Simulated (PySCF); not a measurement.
Gas-phase reaction: 3 CH4 + CH3COOH ⇌ 2 CH3OH + C3H8

Method: PySCF energies plus ideal-gas RRHO corrections (1 bar). The comparison is the NASA 1993 polynomial table, which mixes measured and estimated data. † marks an energy on the PBE0/def2-TZVP geometry and frequencies. MP2 freezes the core. All species are closed-shell singlets. MP2 isn't extrapolated to the basis-set limit.

Levels: a) MP2/def2-SVP†; b) ωB97X-V/def2-TZVP†; c) BLYP/def2-TZVP†.

Order the levels by the distance of their ΔH°(298 K) from the table for this reaction, closest first.

b (+1 kJ), a (+22 kJ), c (+40 kJ)

The table gives 149 kJ. The order holds for this reaction alone, and for the 1993 entries, some of which have been revised since.
